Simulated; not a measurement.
# CH4BN: ladder of basis sets

How does the energy of CH4BN converge with the basis? Aim: a ladder of basis sets, for CH4BN, run from a script. SMILES: BC=N.

All numbers are computed with an electronic-structure code, driven from Python. The levels of theory stand in the script.

## (1) The system

Bond lengths: B1–C2 1.506 Å, C2–N3 1.265 Å, B1–H4 1.142 Å, B1–H5 1.236 Å, C2–H6 1.101 Å, N3–H7 1.088 Å. Angles: B1–C2–N3 117.4°, B1–C2–H6 120.6°, N3–C2–H6 122.0°, C2–B1–H4 122.9°, C2–B1–H5 120.2°, H4–B1–H5 116.8°, C2–N3–H7 119.1°.

No structure file is read: the coordinates are typed or built in the script.

## (2) The script

Input file basis.py:

```python
'''How the energy of CH4BN converges with the basis.'''

import dft as az


def main() -> None:
    mol = (
        az.Crystal.molecule()
        .atom('B', [-0.86, 0.3047, -0.6015])
        .atom('C', [0.3214, 0.0944, 0.3091])
        .atom('N', [0.8489, -1.0556, 0.3222])
        .atom('H', [-1.2612, -0.5084, -1.295])
        .atom('H', [-1.4175, 1.4071, -0.6533])
        .atom('H', [0.7069, 0.9201, 0.9265])
        .atom('H', [1.7228, -1.2302, 0.9462])
    )

    job = mol.calculation().correlation('MP2')

    energies = {}
    for basis in ['cc-pVDZ', 'cc-pVTZ']:
        rep = job.basis(gaussian=basis).run(threads=1, backend='cpu').report
        size = rep['n_frozen'] + rep['n_occupied'][0] + rep['n_virtual'][0]
        energies[basis] = (rep['reference_energy_ev'] / 27.211386246, rep['free_energy_ev'] / 27.211386246)
        print(f'{basis:14s} {size:4d} orbitals  reference {energies[basis][0]:14.6f} Ha  total {energies[basis][1]:14.6f} Ha')

    # correlation energy at the basis limit from E(X) = E + A / X^3
    small, large = (energies[b][1] - energies[b][0] for b in ('cc-pVDZ', 'cc-pVTZ'))
    limit = (3 ** 3 * large - 2 ** 3 * small) / (3 ** 3 - 2 ** 3)
    print(f'correlation energy: {small:.6f} and {large:.6f} Ha, extrapolated {limit:.6f} Ha')
    print(f'share caught by the larger set: {100 * large / limit:.1f} %')


if __name__ == '__main__':
    main()
```

## (3) The input behind the calls

The engine receives this input (first run):

```yaml
crystal:
  periodic: [false, false, false]
  atoms:
    - { symbol: B, position_ang: [-0.86, 0.3047, -0.6015] }
    - { symbol: C, position_ang: [0.3214, 0.0944, 0.3091] }
    - { symbol: "N", position_ang: [0.8489, -1.0556, 0.3222] }
    - { symbol: H, position_ang: [-1.2612, -0.5084, -1.295] }
    - { symbol: H, position_ang: [-1.4175, 1.4071, -0.6533] }
    - { symbol: H, position_ang: [0.7069, 0.9201, 0.9265] }
    - { symbol: H, position_ang: [1.7228, -1.2302, 0.9462] }
basis:
  gaussian:
    orbitals: cc-pVDZ
correlation:
  method: mp2
```

## (4) Launch

On the command line:

```console
$ python basis.py
```

What it wrote:

```text
cc-pVDZ          62 orbitals  reference    -119.276610 Ha  total    -119.652062 Ha
cc-pVTZ         146 orbitals  reference    -119.309949 Ha  total    -119.772396 Ha
correlation energy: -0.375452 and -0.462448 Ha, extrapolated -0.499077 Ha
share caught by the larger set: 92.7 %
```

Wall time 2.1 s (1 thread of Arm Neoverse V2, shared host); peak memory 0.25 GiB.

## (5) What changed from run to run

The engine's inputs for the other runs:

Run 2, against run 1:

```diff
@@ -13 +13 @@
-    orbitals: cc-pVDZ
+    orbitals: cc-pVTZ
```

## (6) The runs side by side

From the records of these 2 runs:

| run | basis | energy (eV) | iterations in all | CPU time (s) |
| --- | --- | --- | --- | --- |
| 1 | cc-pVDZ | -3255.8985 | 15 | 0.29 |
| 2 | cc-pVTZ | -3259.1729 | 15 | 1.4 |

Correlation energies (total less mean field):

| basis | correlation (eV) | share of the last | miss against the last (eV) | CPU time (s) |
| --- | --- | --- | --- | --- |
| cc-pVDZ | -10.217 | 81.2 % | +2.367 | 0.29 |
| cc-pVTZ | -12.584 | 100.0 % | +0.000 | 1.4 |

## (7) Results

| quantity | value |
| --- | --- |
| extrapolated correlation energy | -0.499077 Ha |
| runs compared | 2 |
| correlation energy, last run | -12.584 eV |

Against cc-pVDZ: cc-pVTZ -120.3 mHa. The last step alone is -120.33 mHa. Caveats:
- The drop along the ladder measures the basis error, and is no property of the molecule.
- The geometry is a force-field or estimated start, not a minimum of this method, and the last set is no limit. Much of the fall in a total is atomic energy, which cancels in bond and reaction energies.
- Inner cores stay frozen, so this is valence correlation.
- An extrapolation from small basis sets is rough.
